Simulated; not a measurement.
**Si₂N+ (triplet): inputs that go wrong**

3 inputs are run for Si₂N+ (triplet) as typed; the log has to tell whether the result can be used and what must change.

The runs use an electronic-structure code, Gaussian basis; the settings change from run to run.

23 further runs of the same task are left out: 9 that didn't finish, 14 set aside as unsound or not needed.

## Step 1: The system

The geometry is a PBE0/def2-TZVP stationary point (not a proven minimum) of the parent state, kept for this charge and spin.

3 atoms, charge 1, spin multiplicity 3.

Atoms are counted from 1 here; the program's logs count them from 0.

Bond lengths: N1–Si2 1.607 Å, Si2–Si3 2.274 Å. Angles: N1–Si2–Si3 180.0°.

## Step 2: Input 1

Contents of in.yaml:

```yaml
crystal:
  periodic: [false, false, false]
  atoms:
    - {symbol: N, position_ang: [0.000000, 0.000000, -1.829133]}
    - {symbol: Si, position_ang: [0.000000, 0.000000, -0.222533]}
    - {symbol: Si, position_ang: [0.000000, 0.000000, 2.051667]}
basis:
  gaussian: {orbitals: cc-pVDZ}
total_charge: 1
magnetization: {spin_polarized: false, initial_magnetization: 2}
correlation: {method: sc_nevpt2, electrons: outside_noble_gas, active_space: {window: {electrons: 4, orbitals: 4}, places: [1, 2]}}
```

Started as:

```
dft run in.yaml --threads 1 --pin off --events-out ev --progress --plain --max-ram 2393MiB
```

Output:

```text
Error: invalid value for `correlation.active_space`: name one of window, places and ras
```

Run time: 0.03 s. Hardware: 1 thread of Arm Neoverse V1, shared host.

Diagnosis: The run was refused. The active space is defined twice. Cure: keep one definition.

## Step 3: Input 2

Contents of in.yaml:

```yaml
crystal:
  periodic: [false, false, false]
  atoms:
    - {symbol: N, position_ang: [0.000000, 0.000000, -1.829133]}
    - {symbol: Si, position_ang: [0.000000, 0.000000, -0.222533]}
    - {symbol: Si, position_ang: [0.000000, 0.000000, 2.051667]}
basis:
  gaussian: {orbitals: STO-3G}
total_charge: 1
magnetization: {spin_polarized: false, initial_magnetization: 2}
correlation: {method: sc_nevpt2, electrons: outside_noble_gas, active_space: {window: {electrons: 2, orbitals: 3}, states: [{multiplicity: 3, weights: [0.5, 1, 1]}]}}
symmetry: c1
output: {forces: true}
```

The command is unchanged.

Output:

```text
Error: YAML parse error: error: line 12 column 1: unknown field `symmetry`, expected one of crystal, accuracy, basis, kpoints, hamiltonian, magnetization, projection, total_charge, correlation, batch, efield, external_charges, scf, relax, neb, saddle, md, ramp, phonons, dielectric, real_time, elastic, magnetic_configurations, gw, evaluate, workflow, output, checkpoint, execution
  --> <input>:12:1
   |
10 | magnetization: {spin_polarized: false, initial_magnetization: 2}
11 | correlation: {method: sc_nevpt2, electrons: outside_noble_gas, ac…
12 | symmetry: c1
   | ^ unknown field `symmetry`, expected one of crystal, accuracy, basis, kpoints, hamiltonian, magnetization, projection, total_charge, correlation, batch, efield, external_charges, scf, relax, neb, saddle, md, ramp, phonons, dielectric, real_time, elastic, magnetic_configurations, gw, evaluate, workflow, output, checkpoint, execution
13 | output: {forces: true}
   |
```

Wall time 0.03 s (1 thread of Arm Neoverse V1, shared host).

Diagnosis: The run was refused. The input holds a key that the program doesn't read here. To mend it, remove it or spell it as the reference does.

## Step 4: Input 3

Contents of in.yaml:

```yaml
crystal:
  periodic: [false, false, false]
  atoms:
    - {symbol: N, position_ang: [0.000000, 0.000000, -1.829133]}
    - {symbol: Si, position_ang: [0.000000, 0.000000, -0.222533]}
    - {symbol: Si, position_ang: [0.000000, 0.000000, 2.051667]}
basis:
  gaussian: {orbitals: "6-31G*"}
total_charge: 1
magnetization: {spin_polarized: false, initial_magnetization: 2}
correlation: {active_space: {window: {electrons: 4, orbitals: 4}, states: [{multiplicity: 3, weights: [1, 1]}], root: 2}}
accuracy: high
```

The command is unchanged.

Output:

```text
Error: the active space averages no state 2, counted from zero
```

Run time: 0.03 s. Hardware: 1 thread of Arm Neoverse V1, shared host.

Diagnosis: The run was refused. The root asked for lies beyond the states averaged. Fix: average more states or name a lower root.

## Step 5: Summary

| input | level | ended | cause | time |
| --- | --- | --- | --- | --- |
| 1 | NEVPT2(4,4)/cc-pVDZ | refused | the active space is defined twice | 0.03 s |
| 2 | NEVPT2(2,3)/STO-3G | refused | the input holds a key that the program doesn't read here | 0.03 s |
| 3 | CASSCF(4,4)/6-31G* | refused | the root asked for lies beyond the states averaged | 0.03 s |

3 refused.
